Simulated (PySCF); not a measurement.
# SiH3Cl (SiClH3) at B3LYP/STO-3G

What is the vertical ionisation energy of SiH3Cl (SiClH3) at B3LYP/STO-3G? 

Program for the calculation: PySCF 2.14.0.

10 further runs of the same task are left out: 1 that didn't finish, 9 set aside as unsound or not needed.

### Step 1. The structure to begin with

SiH3Cl: 5 atoms, total charge 0, spin state singlet. As SMILES, `[H][Si]([H])([H])Cl`. The coordinates come from a GFN2-xTB relaxation.

Bond lengths: Si1–Cl2 2.010 Å, Si1–H3 1.458 Å, Si1–H4 1.458 Å, Si1–H5 1.458 Å. Angles: Cl2–Si1–H3 108.3°, Cl2–Si1–H4 108.2°, Cl2–Si1–H5 108.0°, H3–Si1–H4 110.8°, H3–Si1–H5 110.8°, H4–Si1–H5 110.7°.

### Step 2. A single-point energy at B3LYP/STO-3G

Input file mol.xyz:

```xyz
5
ClH3Si
Si     0.000290     0.001940    -0.129410
Cl     0.010690    -0.020840     1.880630
H      1.382330     0.011210    -0.594910
H     -0.700750     1.203700    -0.566480
H     -0.692550    -1.196020    -0.589840
```

Input file input.py:

```python
from pyscf import gto, dft

mol = gto.M(
    atom='mol.xyz',
    max_memory=1860,
    spin=0,
    verbose=3,
    basis='sto-3g',
)

calc0 = dft.RKS(mol, xc='b3lyp')
calc0.conv_tol = 1e-10
calc0.grids.level = 5
calc0.kernel()
if not calc0.converged:
    calc0 = calc0.newton().run(calc0.mo_coeff, calc0.mo_occ)

e_tot = calc0.e_tot
print(f'total energy: {e_tot:.8f} hartree')
```

Command:

```sh
OMP_NUM_THREADS=1 python input.py
```

The log of the run:

```text
converged SCF energy = -743.161256440994
total energy: -743.16125644 hartree
```

Run time: 2.7 s. Hardware: 1 thread of Arm Neoverse V1, shared host; peak memory 0.2 GiB.

### Step 3. The doublet cation at the same level

Input file input.py:

```python
from pyscf import gto, dft

mol = gto.M(
    atom='''
Si     0.000290     0.001940    -0.129410
Cl     0.010690    -0.020840     1.880630
H      1.382330     0.011210    -0.594910
H     -0.700750     1.203700    -0.566480
H     -0.692550    -1.196020    -0.589840
''',
    charge=1,
    spin=1,
    max_memory=1860,
    verbose=4,
    basis='sto-3g',
)

mf = dft.UKS(mol, xc='b3lyp')
mf.grids.level = 5
mf.conv_tol = 1e-10
mf.kernel()
if not mf.converged:
    mf = mf.newton().run(mf.mo_coeff, mf.mo_occ)

e_tot = mf.e_tot
print(f'total energy: {e_tot:.8f} hartree')
```

Command:

```sh
OMP_NUM_THREADS=1 python input.py
```

The log of the run:

```text
PySCF version 2.14.0

[... 53 lines left out ...]
WARN: beta  nocc = 16  HOMO -0.350309385022861 >= LUMO -0.35018452355939
[... 1 line left out ...]
WARN: HOMO -0.350184523559391 >= LUMO -0.35018452355939
[... 94 lines left out ...]
converged SCF energy = -742.789712432594  <S^2> = 0.75314617  2S+1 = 2.0031437
total energy: -742.78971243 hartree
```

Wall time 10 s (1 thread of Arm Neoverse V1, shared host); peak memory 0.21 GiB.

### Step 4. Summary of results

At B3LYP/STO-3G:

| quantity | value |
| --- | --- |
| singlet SiH3Cl: total energy | -743.16126 Eh |
| singlet SiH3Cl: dipole moment | 2.45 D |
| singlet SiH3Cl: HOMO energy | -6.40 eV |
| singlet SiH3Cl: LUMO energy | 4.89 eV |
| singlet SiH3Cl: HOMO–LUMO gap | 11.29 eV |
| doublet cation: total energy | -742.78971 Eh |
| doublet cation: HOMO energy (highest over α and β) | -15.12 eV |
| doublet cation: LUMO energy (lowest over α and β) | -13.59 eV |
| doublet cation: ⟨S²⟩ | 0.753 |
| vertical ionisation energy (to the doublet cation) | 10.110 eV |

What this shows: Removing an electron at fixed nuclei costs 10.11 eV (233 kcal/mol). −ε(HOMO) before ionisation, 6.40 eV, is 3.71 eV below this ionisation energy. In a minimal basis such a difference can be off by several eV, whatever the method.
